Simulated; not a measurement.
A relaxation, step by step

CN2OS (SMILES N#N.O=C=S), singlet, PBE0-D4/def2-TZVP. Settings:

```yaml
hamiltonian: {xc: pbe0, dispersion: d4}
relax: {f_tol: 0.005, max_steps: 200}
```

Start (the SMILES describes the start alone):

N1  (-0.545, -0.205, -2.012)
N2  (0.506, 0.152, -2.084)
O3  (1.148, 0.627, 1.144)
C4  (0.129, 0.080, 1.346)
S5  (-1.238, -0.654, 1.606)
(Å)

```json
{"step": "1", "energy less the last (meV)": "72.7", "largest force component (eV/Å)": "3.115"}
{"step": "2", "energy less the last (meV)": "3.0", "largest force component (eV/Å)": "0.469"}
{"step": "3", "energy less the last (meV)": "0.4", "largest force component (eV/Å)": "0.141"}
{"step": "4", "energy less the last (meV)": "0.1", "largest force component (eV/Å)": "0.043"}
{"step": "5", "energy less the last (meV)": "0.0", "largest force component (eV/Å)": "0.009"}
{"step": "6", "energy less the last (meV)": "0.0", "largest force component (eV/Å)": "0.008"}
{"step": "7", "energy less the last (meV)": "0.0", "largest force component (eV/Å)": "0.003"}
{"step": "8", "energy less the last (meV)": "0.0", "largest force component (eV/Å)": "0.004"}
{"step": "9", "energy less the last (meV)": "0.0", "largest force component (eV/Å)": "0.010"}
{"step": "10", "energy less the last (meV)": "0.0", "largest force component (eV/Å)": "0.015"}
{"step": "11", "energy less the last (meV)": "0.0", "largest force component (eV/Å)": "0.012"}
{"step": "12", "energy less the last (meV)": "0.0", "largest force component (eV/Å)": "0.012"}
{"step": "13", "energy less the last (meV)": "0.0", "largest force component (eV/Å)": "0.015"}
{"step": "14", "energy less the last (meV)": "0.0", "largest force component (eV/Å)": "0.014"}
{"step": "15", "energy less the last (meV)": "0.0", "largest force component (eV/Å)": "0.010"}
{"step": "16 (rejected trial)", "energy less the last (meV)": "0.0", "largest force component (eV/Å)": "0.046"}
{"step": "17", "energy less the last (meV)": "0.0", "largest force component (eV/Å)": "0.000"}
{"step": "18", "energy less the last (meV)": "0.0", "largest force component (eV/Å)": "0.016"}
{"step": "19", "energy less the last (meV)": "0.0", "largest force component (eV/Å)": "0.036"}
{"step": "20", "energy less the last (meV)": "0.0", "largest force component (eV/Å)": "0.014"}
{"step": "21", "energy less the last (meV)": "0.0", "largest force component (eV/Å)": "0.019"}
{"step": "22 (rejected trial)", "energy less the last (meV)": "0.0", "largest force component (eV/Å)": "0.114"}
{"step": "23", "energy less the last (meV)": "0.0", "largest force component (eV/Å)": "0.017"}
{"step": "24", "energy less the last (meV)": "0.0", "largest force component (eV/Å)": "0.011"}
{"step": "25 (rejected trial)", "energy less the last (meV)": "1.4", "largest force component (eV/Å)": "0.648"}
{"step": "26 (rejected trial)", "energy less the last (meV)": "0.0", "largest force component (eV/Å)": "0.020"}
{"step": "27", "energy less the last (meV)": "0.0", "largest force component (eV/Å)": "0.001"}
```

Step 17, positions (Å) and forces (eV/Å):

| atom | x | y | z | Fx | Fy | Fz |
| --- | --- | --- | --- | --- | --- | --- |
| N1 | -0.526 | -0.166 | -2.095 | 0.000 | 0.000 | 0.000 |
| N2 | 0.516 | 0.124 | -2.233 | 0.000 | 0.000 | 0.000 |
| O3 | 1.111 | 0.622 | 1.196 | 0.000 | 0.000 | 0.000 |
| C4 | 0.120 | 0.078 | 1.419 | 0.000 | 0.000 | 0.000 |
| S5 | -1.221 | -0.658 | 1.713 | 0.000 | 0.000 | 0.000 |

Step 20, positions (Å) and forces (eV/Å):

```tsv
atom	x	y	z	Fx	Fy	Fz
N1	-0.530	-0.148	-2.096	0.014	0.004	-0.002
N2	0.521	0.106	-2.233	-0.014	-0.004	0.002
O3	1.107	0.628	1.196	0.000	0.000	0.000
C4	0.119	0.079	1.419	0.000	0.000	0.000
S5	-1.217	-0.665	1.714	0.000	0.000	0.000
```

Step 21, positions (Å) and forces (eV/Å):

| atom | x | y | z | Fx | Fy | Fz |
| --- | --- | --- | --- | --- | --- | --- |
| N1 | -0.532 | -0.140 | -2.095 | 0.019 | 0.005 | -0.002 |
| N2 | 0.523 | 0.098 | -2.233 | -0.019 | -0.005 | 0.002 |
| O3 | 1.105 | 0.631 | 1.195 | 0.000 | 0.000 | 0.001 |
| C4 | 0.119 | 0.079 | 1.419 | 0.000 | 0.000 | -0.001 |
| S5 | -1.215 | -0.668 | 1.715 | 0.000 | 0.000 | 0.001 |

Last step (27):

```
5
angstrom
N -0.5324 -0.1309 -2.0939
N 0.5254 0.0897 -2.2343
O 1.1029 0.6332 1.1931
C 0.1180 0.0789 1.4187
S -1.2139 -0.6708 1.7164
```

The run took about 42 s on 4 CPU threads of an Arm Neoverse V1 (shared host).
